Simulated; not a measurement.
Two structures, one formula

Two relaxed structures of C$_{4}$H$_{3}$ (charge -1), closed shell (PBE0-D4/def2-TZVPD; forces vanish, vibrations not checked).

A:

```
7
angstrom
C -0.9005 1.1317 -0.0001
C -0.1233 0.2122 0.1556
C 0.7937 -0.8500 0.4026
C 1.2187 -1.7139 -0.5588
H -1.5849 1.9248 -0.1768
H 1.1080 -0.8769 1.4621
H 1.9218 -2.4247 -0.0692
```

B:

C1  (-0.878, 0.941, 0.235)
C2  (0.169, -0.098, 0.307)
C3  (1.045, -0.789, 1.100)
C4  (0.930, -1.025, -0.350)
H5  (-1.263, 1.089, -0.784)
H6  (-0.489, 1.901, 0.598)
H7  (-1.721, 0.679, 0.887)
(Å)

Program: an electronic-structure code. Basis: def2-TZVPPD. Cores are frozen in the correlated methods. B3LYP uses VWN-RPA correlation.

(1) Which structure is lower at CCSD(T), and by how much? (An estimate is asked for; the value comes from the calculation.)

The T1 diagnostic stays at or below 0.018.

## Answers

(1) The calculation gives: A, by 46.6 kJ/mol (electronic energy, against the other). By their contacts, A is C₄H₃ ([CH][C][CH][CH]), total charge -1 and B is C₄H₃ ([CH3][C]1[C][C]1), total charge -1.

All methods give the same order:

```tsv
method	E(B) − E(A) (kJ/mol)
PBE-D4	48.8
r2SCAN-D4	43.1
PBE0-D4	32.1
B3LYP-D4	53.9
wB97M-V	29.6
HF	14.7
MP2	47.7
CCSD	40.7
CCSD(T)	46.6
```

Labels in which every atom is bracketed show which atoms are joined, not bond orders.

For scale, one of the runs: CCSD(T)/def2-TZVPPD, 199 basis functions, launched by `dft run in.yaml --threads 2 --pin off --events-out ev --progress --plain --max-ram 4352MiB`. The run took 64 s on 2 CPU threads of an Arm Neoverse V1 (shared host), with 2.5 GiB of host memory at its peak.
